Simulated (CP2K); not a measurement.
**B3LYP/6-31G(d) (spherical functions) run of C2H2F4 (norflurane)**

What is the vertical singlet–triplet gap of C2H2F4 (norflurane) at B3LYP/6-31G* (spherical functions)? 

Program for the calculation: CP2K 2026.2.

2 further runs of the same task are left out: 1 that didn't finish, 1 set aside as unsound or not needed.

### Step 1. Starting point

C2H2F4 has 8 atoms, charge 0, and is taken as a singlet. SMILES: `FCC(F)(F)F`. The shape is that of a PBE0-D4/def2-TZVP optimisation.

Bond lengths: F1–C2 1.364 Å, C2–C3 1.514 Å, C3–F4 1.332 Å, C3–F5 1.339 Å, C3–F6 1.332 Å, C2–H7 1.092 Å, C2–H8 1.092 Å. Some angles: F1–C2–C3 109.8°, C2–C3–F4 111.9°, C2–C3–F5 108.9°, C2–C3–F6 111.9°, F4–C3–F5 108.1°, F4–C3–F6 107.9°, F5–C3–F6 108.1°, F1–C2–H7 109.7°, F1–C2–H8 109.7°, C3–C2–H7 108.6°.

### Step 2. A single-point energy at B3LYP/6-31G(d) (spherical functions)

Input file gas.inp:

```
&GLOBAL
    PROJECT gas
    RUN_TYPE ENERGY
    PRINT_LEVEL MEDIUM
&END GLOBAL
&FORCE_EVAL
    METHOD Quickstep
    &DFT
        BASIS_SET_FILE_NAME ./6_31gs.basis
        POTENTIAL_FILE_NAME POTENTIAL
        CHARGE 0
        MULTIPLICITY 1
        ! Quickstep
        &QS
            METHOD GAPW
            EPS_DEFAULT 1.0E-10
        &END QS
        &MGRID
            CUTOFF 280
            REL_CUTOFF 50
            NGRIDS 4
        &END MGRID
        &POISSON
            PERIODIC NONE
            POISSON_SOLVER MULTIPOLE
        &END POISSON
        &SCF
            SCF_GUESS ATOMIC
            EPS_SCF 1.0E-07
            MAX_SCF 80
            ADDED_MOS 10
            &DIAGONALIZATION
                ALGORITHM STANDARD
            &END DIAGONALIZATION
            &MIXING
                METHOD DIRECT_P_MIXING
                ALPHA 0.4
            &END MIXING
        &END SCF
        &XC
            &XC_FUNCTIONAL
                &HYB_GGA_XC_B3LYP
                &END HYB_GGA_XC_B3LYP
            &END XC_FUNCTIONAL
            &HF
                FRACTION 0.2
                &SCREENING
                    EPS_SCHWARZ 1.0E-10
                    SCREEN_ON_INITIAL_P F
                &END SCREENING
                &INTERACTION_POTENTIAL
                    POTENTIAL_TYPE COULOMB
                &END INTERACTION_POTENTIAL
                &MEMORY
                    MAX_MEMORY 1050
                &END MEMORY
            &END HF
        &END XC
        ! extra output
        &PRINT
            &MOMENTS
                PERIODIC F
                REFERENCE COM
                MAX_MOMENT 1
            &END MOMENTS
            &MO ON
                ENERGIES T
                OCCUPATION_NUMBERS T
                NDIGITS 6
                &EACH
                    QS_SCF 0
                &END EACH
                ADD_LAST NUMERIC
            &END MO
            &LOWDIN ON
            &END LOWDIN
            &HIRSHFELD OFF
            &END HIRSHFELD
        &END PRINT
    &END DFT
    &SUBSYS
        ! box in angstrom
        &CELL
            ABC [angstrom] 9.6 9.9 9
            PERIODIC NONE
        &END CELL
        &COORD
            F     -0.224600    -1.506500     0.915200
            C     -0.211200    -0.737800    -0.211700
            C      0.211200     0.674300     0.135500
            F      1.434400     0.711300     0.662400
            F      0.217100     1.411800    -0.982100
            F     -0.624600     1.243600     1.002900
            H      0.502000    -1.148600    -0.930100
            H     -1.212300    -0.705100    -0.647900
        &END COORD
        &TOPOLOGY
            &CENTER_COORDINATES
            &END CENTER_COORDINATES
        &END TOPOLOGY
        &KIND F
            BASIS_SET 6-31Gs
            POTENTIAL ALL
            LEBEDEV_GRID 194
            RADIAL_GRID 100
        &END KIND
        &KIND C
            BASIS_SET 6-31Gs
            POTENTIAL ALL
            LEBEDEV_GRID 194
            RADIAL_GRID 100
        &END KIND
        &KIND H
            BASIS_SET 6-31Gs
            POTENTIAL ALL
            LEBEDEV_GRID 194
            RADIAL_GRID 100
        &END KIND
    &END SUBSYS
&END FORCE_EVAL
```

Launch:

```sh
$ OMP_NUM_THREADS=1 cp2k.psmp -i gas.inp -o gas.out
```

Standard output:

```text
CP2K| version string:                                       CP2K version 2026.2
[...]
 GLOBAL| Method name                                                        CP2K
[...]
 GLOBAL| Run type                                                         ENERGY
[...]
 DFT| Spin restricted Kohn-Sham (RKS) calculation                            RKS
 DFT| Multiplicity                                                             1
[...]
 DFT| Charge                                                                   0
[...]
 FUNCTIONAL| HYB_GGA_XC_B3LYP:
[...]
 QS| Method:                                                                GAPW
[...]
 QS| Density cutoff [a.u.]:                                                140.0
[...]
 QS| Relative density cutoff [a.u.]:                                        25.0
[...]
                             - Atoms:                                          8
[...]
                             - Spherical basis functions:                     88
[...]
 Number of electrons:                                                         50
[...]
     1 P_Mix/Diag. 0.40E+00    2.8     0.64390804      -477.7170165000 -4.78E+02
[...]
    14 DIIS/Diag.  0.35E-07    0.9     0.00000001      -476.7645763636 -5.12E-13
  *** SCF run converged in    14 steps ***
[...]
  Overlap energy of the core charge distribution:               0.00000179480325
  Self energy of the core charge distribution:               -479.29999989503398
  Core Hamiltonian energy:                                    -31.99355026889494
  Hartree energy:                                             103.37999228735956
  Exchange-correlation energy:                                -15.25512256666966
  Hartree-Fock Exchange energy:                               -10.28479110678759
[...]
                     Mulliken Population Analysis
 #  Atom  Element  Kind  Atomic population                           Net charge
       1     F        1          9.313629                             -0.313629
       2     C        2          6.016868                             -0.016868
       3     C        2          5.144927                              0.855073
       4     F        1          9.277798                             -0.277798
       5     F        1          9.288426                             -0.288426
       6     F        1          9.277782                             -0.277782
       7     H        3          0.840344                              0.159656
       8     H        3          0.840228                              0.159772
 # Total charge                             50.000000                  0.000000
[...]
  Dipole moment [Debye]
    X= -0.4391724E+00 Y= -0.7191364E+00 Z= -0.1536845E+01  Total=      1.7526899
 ENERGY| Total FORCE_EVAL ( QS ) energy [hartree]           -476.764576363561503
[...]
```

Run time: 15 s. Hardware: 1 thread of Arm Neoverse V2, shared host; peak memory 0.54 GiB.

### Step 3. The triplet

Input file job.inp:

```
&GLOBAL
  PROJECT_NAME job
  RUN_TYPE ENERGY
  PRINT_LEVEL MEDIUM
&END GLOBAL
&FORCE_EVAL
  METHOD QS
  &DFT
    BASIS_SET_FILE_NAME ./6_31gs.basis
    POTENTIAL_FILE_NAME POTENTIAL
    CHARGE 0
    MULTIPLICITY 3
    UKS T
    # Quickstep
    &QS
      METHOD GAPW
      EPS_DEFAULT 1.0E-10
    &END QS
    # plane-wave cutoff in Ry
    &MGRID
      CUTOFF 280
      REL_CUTOFF 50
      NGRIDS 4
    &END MGRID
    # isolated system
    &POISSON
      PERIODIC NONE
      POISSON_SOLVER MULTIPOLE
    &END POISSON
    # SCF settings
    &SCF
      SCF_GUESS ATOMIC
      EPS_SCF 1.0E-06
      MAX_SCF 30
      &OT ON
        MINIMIZER DIIS
        PRECONDITIONER FULL_ALL
      &END OT
      &OUTER_SCF
        EPS_SCF 1.0E-06
        MAX_SCF 10
      &END OUTER_SCF
    &END SCF
    &XC
      &XC_FUNCTIONAL
        &HYB_GGA_XC_B3LYP
        &END HYB_GGA_XC_B3LYP
      &END XC_FUNCTIONAL
      # exact exchange
      &HF
        FRACTION 0.2
        &SCREENING
          EPS_SCHWARZ 1.0E-10
          SCREEN_ON_INITIAL_P F
        &END SCREENING
        &INTERACTION_POTENTIAL
          POTENTIAL_TYPE COULOMB
        &END INTERACTION_POTENTIAL
        &MEMORY
          MAX_MEMORY 1050
        &END MEMORY
      &END HF
    &END XC
    # extra output
    &PRINT
      &MOMENTS
        PERIODIC F
        REFERENCE COM
        MAX_MOMENT 1
      &END MOMENTS
      &MO_CUBES
        NLUMO 3
        NHOMO -1
        WRITE_CUBE F
      &END MO_CUBES
      &LOWDIN ON
      &END LOWDIN
      &HIRSHFELD OFF
      &END HIRSHFELD
    &END PRINT
  &END DFT
  &SUBSYS
    &CELL
      ABC [angstrom] 9.6 9.9 9
      PERIODIC NONE
    &END CELL
    &COORD
      F     -0.224600    -1.506500     0.915200
      C     -0.211200    -0.737800    -0.211700
      C      0.211200     0.674300     0.135500
      F      1.434400     0.711300     0.662400
      F      0.217100     1.411800    -0.982100
      F     -0.624600     1.243600     1.002900
      H      0.502000    -1.148600    -0.930100
      H     -1.212300    -0.705100    -0.647900
    &END COORD
    &TOPOLOGY
      &CENTER_COORDINATES
      &END CENTER_COORDINATES
    &END TOPOLOGY
    &KIND F
      BASIS_SET 6-31Gs
      POTENTIAL ALL
      LEBEDEV_GRID 194
      RADIAL_GRID 100
    &END KIND
    &KIND C
      BASIS_SET 6-31Gs
      POTENTIAL ALL
      LEBEDEV_GRID 194
      RADIAL_GRID 100
    &END KIND
    &KIND H
      BASIS_SET 6-31Gs
      POTENTIAL ALL
      LEBEDEV_GRID 194
      RADIAL_GRID 100
    &END KIND
  &END SUBSYS
&END FORCE_EVAL
```

Launch:

```sh
$ OMP_NUM_THREADS=1 cp2k.psmp job.inp > job.out
```

Standard output:

```text
CP2K| version string:                                       CP2K version 2026.2
[...]
 GLOBAL| Method name                                                        CP2K
[...]
 GLOBAL| Run type                                                         ENERGY
[...]
 DFT| Spin unrestricted (spin-polarized) Kohn-Sham calculation               UKS
 DFT| Multiplicity                                                             3
[...]
 DFT| Charge                                                                   0
[...]
 FUNCTIONAL| HYB_GGA_XC_B3LYP:
[...]
 QS| Method:                                                                GAPW
[...]
 QS| Density cutoff [a.u.]:                                                140.0
[...]
 QS| Relative density cutoff [a.u.]:                                        25.0
[...]
                             - Atoms:                                          8
[...]
                             - Spherical basis functions:                     88
[...]
 Number of electrons:                                                         26
[...]
     1 OT DIIS     0.15E+00    3.5     0.11925232      -461.8714430805 -4.62E+02
[...]
    20 OT DIIS     0.15E+00    1.6     0.00000093      -476.4133957699 -5.27E-09
  *** SCF run converged in    20 steps ***
[...]
  Overlap energy of the core charge distribution:               0.00000179480325
  Self energy of the core charge distribution:               -479.29999989503398
  Core Hamiltonian energy:                                    -31.81300377596093
  Hartree energy:                                             103.57836705707757
  Exchange-correlation energy:                                -15.23151116889254
  Hartree-Fock Exchange energy:                               -10.25197202051946
[...]
                     Mulliken Population Analysis
 #  Atom  Element  Kind  Atomic population (alpha,beta) Net charge  Spin moment
       1     F        1         4.754196     4.303483    -0.057678     0.450713
       2     C        2         3.564131     2.779919    -0.344050     0.784212
       3     C        2         2.793772     2.414732     0.791496     0.379040
       4     F        1         4.661715     4.579566    -0.241281     0.082149
       5     F        1         4.682664     4.559482    -0.242146     0.123182
       6     F        1         4.661719     4.579667    -0.241386     0.082052
       7     H        3         0.440894     0.391734     0.167372     0.049160
       8     H        3         0.440909     0.391418     0.167673     0.049492
 # Total charge and spin       26.000000    24.000000     0.000000     2.000000
[...]
  Dipole moment [Debye]
    X= -0.2756924E+00 Y= -0.4944500E+00 Z= -0.8963094E+00  Total=      1.0601215
[...]
 WARNING : did not converge in ot_eigensolver
 number of iterations          299  exceeded maximum
 current gradient / target gradient   1.1127114457040353E-004  /    1.0000000000000001E-005
[...]
 HOMO - LUMO gap [eV] :    2.484904
 ENERGY| Total FORCE_EVAL ( QS ) energy [hartree]           -476.413395769865474
[...]
```

It took 86 s on 1 thread of Arm Neoverse V2, shared host; peak memory 0.65 GiB.

### Step 4. Outcome

At B3LYP/6-31G* (spherical functions):

| quantity | value |
| --- | --- |
| singlet: total energy | -476.76458 Eh |
| singlet: dipole moment | 1.75 D |
| singlet: HOMO energy | -9.66 eV |
| singlet: LUMO energy | 2.11 eV |
| singlet: HOMO–LUMO gap | 11.77 eV |
| triplet: total energy | -476.41340 Eh |
| triplet: dipole moment | 1.06 D |
| triplet: HOMO energy (highest over α and β) | -0.29 eV |
| triplet: ⟨S²⟩ | 2.003 |
| vertical energy of the triplet above the singlet | 9.556 eV |

**Reading.** At this shape the triplet lies 9.56 eV (220 kcal/mol) above the singlet.
